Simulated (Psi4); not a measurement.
**SiNH4 (SMILES [NH][SiH3]): UOMP2/def2-TZVP (density fitting for correlation)**

Aim: the vertical doublet–quartet gap of SiNH4 at UOMP2/def2-TZVP (density fitting for correlation), from 2 runs. 

Program for the calculation: Psi4 1.11.

1 further run of the same task is left out (set aside as unsound or not needed).

## (1) The structure to begin with

The species is SiNH4 (6 atoms), meant as a doublet with charge 0. As SMILES, `[NH][SiH3]`. The shape is that of a PBE0-D4/def2-TZVP optimisation.

Bond lengths: N1–Si2 1.753 Å, N1–H3 1.023 Å, Si2–H4 1.491 Å, Si2–H5 1.491 Å, Si2–H6 1.481 Å. Angles: N1–Si2–H4 110.8°, N1–Si2–H5 109.1°, N1–Si2–H6 109.3°, Si2–N1–H3 111.9°, H4–Si2–H5 108.6°, H4–Si2–H6 109.5°, H5–Si2–H6 109.5°.

## (2) A single-point energy at UOMP2/def2-TZVP (density fitting for correlation)

h4nsi.xyz reads:

```xyz
6
H4NSi
N      0.592100    -0.835200     0.909500
Si    -0.203700     0.347600    -0.110000
H      0.922800    -1.640700     0.372700
H     -1.310600    -0.282300    -0.885500
H      0.789500     0.911800    -1.068900
H     -0.748100     1.434800     0.736200
```

job.py reads:

```python
import psi4

psi4.set_memory(2200000000)
psi4.set_num_threads(1)
psi4.core.set_output_file('h4nsi.out', False)

with open('h4nsi.xyz') as f:
    atoms = ''.join(f.readlines()[2:])
molecule = psi4.geometry('0 2\n' + atoms + 'symmetry c1\nno_reorient\nno_com')

options = {'basis': 'def2-TZVP', 'reference': 'uhf', 'puream': True, 'e_convergence': 1e-09, 'd_convergence': 1e-08, 'scf_type': 'pk', 'num_frozen_docc': 6, 'maxiter': 100}
psi4.set_options(options)

energy_value, wavefunction = psi4.energy('omp2', return_wfn=True)
print(f'omp2 energy: {energy_value:.10f} Eh')
```

Run with:

```sh
$ python job.py
```

h4nsi.out:

```text
[...]
  Running in c1 symmetry.
[...]
  Nuclear repulsion =   56.674425113493072
[...]
  Multiplicity = 2
[...]
  Nalpha       = 13
  Nbeta        = 12
[...]
    Number of basis functions: 92
[...]
   @UHF iter   1:  -345.53368206077704   -7.09700e-01   4.92346e-03 ADIIS/DIIS
[...]
   @UHF iter  17:  -345.71000059316304   -3.97904e-12   5.18729e-09 DIIS
[...]
   @S^2 Observed:                7.592246890E-01
[...]
    Orbital Energies [Eh]
    ---------------------
    Alpha Occupied:
       1A    -68.785223     2A    -15.585361     3A     -6.134010
       4A     -4.240518     5A     -4.240490     6A     -4.240062
       7A     -1.152469     8A     -0.723850     9A     -0.600213
      10A     -0.552301    11A     -0.504781    12A     -0.463128
      13A     -0.455010
    Alpha Virtual:
      14A      0.108609    15A      0.159068    16A      0.167814
      17A      0.181317    18A      0.193297    19A      0.275189
      20A      0.280974    21A      0.362091    22A      0.367954
      23A      0.381664    24A      0.394238    25A      0.422717
[...]
  @UHF Final Energy:  -345.71000059316304
   => Energetics <=
    Nuclear Repulsion Energy =             56.6744251134930721
    One-Electron Energy =                -590.1613677233719955
    Two-Electron Energy =                 187.7769420167159069
    Total Energy =                       -345.7100005931630449
  UHF NO Occupations:
  HONO-2 :   11  A 1.9992739
  HONO-1 :   12  A 1.9972017
[...]
 Multipole Moments:
 ------------------------------------------------------------------------------------
     Multipole            Electronic (a.u.)      Nuclear  (a.u.)        Total (a.u.)
 ------------------------------------------------------------------------------------
 L = 1.  Multiply by 2.5417464519 to convert [e a0] to [Debye]
 Dipole X            :         -1.8016776            1.7886258           -0.0130518
 Dipole Y            :          0.8709486           -1.0514436           -0.1804951
 Dipole Z            :         -8.0656287            7.5229997           -0.5426290
 Magnitude           :                                                    0.5720097
[...]
	Warning: cc_lambda option is changed to TRUE
	For this residual convergence, default PCG convergence is:     1.00e-07
[...]
	DF-SCS-MP2 Total Energy (a.u.)     :  -346.00763172823775
	DF-SOS-MP2 Total Energy (a.u.)     :  -346.01222071225175
[...]
	DF-SCS-OMP2 Total Energy (a.u.)    :  -346.01080748742703
	DF-SOS-OMP2 Total Energy (a.u.)    :  -345.99119232566136
	DF-SCS(N)-OMP2 Total Energy (a.u.) :  -345.80897611012426
[...]
	DF-OMP2 Total Energy (a.u.)        :  -346.00240709934042
[...]
```

The script printed:

```text
omp2 energy: -346.0024070993 Eh
```

Run time: 22 s. Hardware: 1 thread of Intel Xeon Platinum 8375C at 2.90GHz (Ice Lake), shared host; peak memory 0.34 GiB.

## (3) The quartet

h4nsi.py reads:

```python
import psi4

psi4.set_memory('2200 MB')
psi4.set_num_threads(1)
psi4.core.set_output_file('h4nsi.out', False)

geom = psi4.geometry("""
0 4
N      0.592100    -0.835200     0.909500
Si    -0.203700     0.347600    -0.110000
H      0.922800    -1.640700     0.372700
H     -1.310600    -0.282300    -0.885500
H      0.789500     0.911800    -1.068900
H     -0.748100     1.434800     0.736200
symmetry c1
""")

options = {'basis': 'def2-TZVP', 'reference': 'uhf', 'puream': True, 'e_convergence': 1e-09, 'd_convergence': 1e-08, 'scf_type': 'pk', 'num_frozen_docc': 6, 'maxiter': 100}
psi4.set_options(options)

E, wfn = psi4.energy("omp2", molecule=geom, return_wfn=True)
print(f'total energy {E:.8f} hartree = {E * 27.211386:.5f} eV')
```

Run with:

```sh
$ python h4nsi.py
```

h4nsi.out:

```text
[...]
  Running in c1 symmetry.
[...]
  Nuclear repulsion =   56.674425113493072
[...]
  Multiplicity = 4
[...]
  Nalpha       = 14
  Nbeta        = 11
[...]
    Number of basis functions: 92
[...]
   @UHF iter   1:  -345.30551172265933   -4.81530e-01   3.80615e-03 ADIIS/DIIS
[...]
   @UHF iter  20:  -345.48570652203142   -8.29914e-12   7.19142e-09 DIIS
[...]
   @S^2 Observed:                3.766634835E+00
[...]
    Orbital Energies [Eh]
    ---------------------
    Alpha Occupied:
       1A    -68.821338     2A    -15.759528     3A     -6.170185
       4A     -4.280173     5A     -4.275356     6A     -4.275169
       7A     -1.339239     8A     -0.808867     9A     -0.759484
      10A     -0.698215    11A     -0.651259    12A     -0.503324
      13A     -0.502197    14A     -0.128126
    Alpha Virtual:
      15A      0.109242    16A      0.141633    17A      0.146612
      18A      0.171203    19A      0.260431    20A      0.261447
      21A      0.311260    22A      0.322859    23A      0.335332
      24A      0.346546    25A      0.389282    26A      0.393379
[...]
  @UHF Final Energy:  -345.48570652203142
   => Energetics <=
    Nuclear Repulsion Energy =             56.6744251134930721
    One-Electron Energy =                -588.3883635612055514
    Two-Electron Energy =                 186.2282319256810865
    Total Energy =                       -345.4857065220314212
  UHF NO Occupations:
  HONO-2 :   12  A 1.0000000
  HONO-1 :   13  A 1.0000000
[...]
 Multipole Moments:
 ------------------------------------------------------------------------------------
     Multipole            Electronic (a.u.)      Nuclear  (a.u.)        Total (a.u.)
 ------------------------------------------------------------------------------------
 L = 1.  Multiply by 2.5417464519 to convert [e a0] to [Debye]
 Dipole X            :          0.4233519           -0.5146409           -0.0912890
 Dipole Y            :         -0.1628333            0.5335579            0.3707246
 Dipole Z            :          2.2055899           -1.5189854            0.6866044
 Magnitude           :                                                    0.7856183
[...]
	Warning: cc_lambda option is changed to TRUE
	For this residual convergence, default PCG convergence is:     1.00e-07
[...]
	DF-SCS-MP2 Total Energy (a.u.)     :  -345.74806195023075
	DF-SOS-MP2 Total Energy (a.u.)     :  -345.74951333595328
[...]
	DF-SCS-OMP2 Total Energy (a.u.)    :  -345.75733846763495
	DF-SOS-OMP2 Total Energy (a.u.)    :  -345.73540631785346
	DF-SCS(N)-OMP2 Total Energy (a.u.) :  -345.58272078384141
[...]
	DF-OMP2 Total Energy (a.u.)        :  -345.75645488617806
[...]
```

On the terminal:

```text
total energy -345.75645489 hartree = -9408.51236 eV
```

It took 33 s on 1 thread of Intel Xeon Platinum 8375C at 2.90GHz (Ice Lake), shared host; peak memory 0.34 GiB.

## (4) What came out

At UOMP2/def2-TZVP (density fitting for correlation), 6 core orbitals frozen:

| quantity | value |
| --- | --- |
| doublet: total energy | -346.00241 Eh |
| doublet: HOMO energy (Hartree–Fock orbitals) (highest over α and β) | -11.53 eV |
| doublet: LUMO energy (Hartree–Fock orbitals) (lowest over α and β) | 1.82 eV |
| doublet: correlation energy (6 core orbitals frozen) | -292.4 mEh |
| doublet: ⟨S²⟩ of the reference determinant | 0.759 |
| quartet: total energy | -345.75645 Eh |
| quartet: HOMO energy (Hartree–Fock orbitals) (highest over α and β) | -3.49 eV |
| quartet: LUMO energy (Hartree–Fock orbitals) (lowest over α and β) | -1.09 eV |
| quartet: correlation energy (6 core orbitals frozen) | -270.7 mEh |
| quartet: ⟨S²⟩ of the reference determinant | 3.767 |
| vertical energy of the quartet above the doublet | 6.693 eV |

What this shows: At this shape the quartet lies 6.69 eV (154 kcal/mol) above the doublet.
